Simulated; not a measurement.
Related cells compared by their volume per atom.

Cell A: BN (zinc blende, F-43m), 2 atoms in the cell, k-point mesh 16×16×16 on the run's own vectors.
```
BN
1.0
    0.00000     1.80293     1.80293
    1.80293     0.00000     1.80293
    1.80293     1.80293     0.00000
B N
1 1
Direct
  0.00000   0.00000   0.00000
  0.25000   0.25000   0.25000
```

Cell B: BN (wurtzite, P6₃mc), 4 atoms in the cell, k-point mesh 18×18×8 on the run's own vectors.
```xyz
4
Lattice="2.5412 0.0000 0.0000 -1.2706 2.2007 0.0000 0.0000 0.0000 4.2029" Properties=species:S:1:pos:R:3 pbc="T T T"
B      1.2706     0.7336     4.2019
B      0.0000     1.4671     2.1004
N      1.2706     0.7336     2.6278
N      0.0000     1.4671     0.5264
```

Cell C: BN (R3m), 2 atoms in the cell; this is a cell whose start was taken from, or built on, an entry of a structure database, and that this text hasn't matched to a measured one, k-point mesh 16×16×16 on the run's own vectors.
```
CELL_PARAMETERS angstrom
     -1.25275     2.16982     0.00000
     -2.50549     0.00000     0.00000
     -1.25275     0.72327     3.29608
ATOMIC_POSITIONS crystal
  B  0.00030 0.00030 0.99909
  N  0.66726 0.66726 0.99821
```

Cell D: BN (P6₃/mmc), 4 atoms in the cell, k-point mesh 18×18×6 on the run's own vectors.
```
CELL_PARAMETERS angstrom
      2.50579     0.00000     0.00000
     -1.25290     2.17008     0.00000
      0.00000     0.00000     6.61664
ATOMIC_POSITIONS crystal
  B  0.33333 0.66667 0.25000
  B  0.66667 0.33333 0.75000
  N  0.33333 0.66667 0.75000
  N  0.66667 0.33333 0.25000
```

Computed with an electronic-structure code (plane waves, PAW), its PAW set soft_1. Each column's cells are at rest at that level. The structures are the rest points that the relaxations reached, not proven lowest. The meshes named are those of the closing points.

Values (Å³):

| system | PBE+D3(BJ) | r2SCAN+D4 (own geometry) |
|---|---|---|
| A | 5.86 | 5.84 |
| B | 5.88 | 5.86 |
| C | 8.96 | 8.89 |
| D | 8.99 | 8.92 |

With PBE+D3(BJ) the value is lowest for A and highest for D. With r2SCAN+D4 (own geometry) the value is lowest for A and highest for D.

The program is a first-principles code.
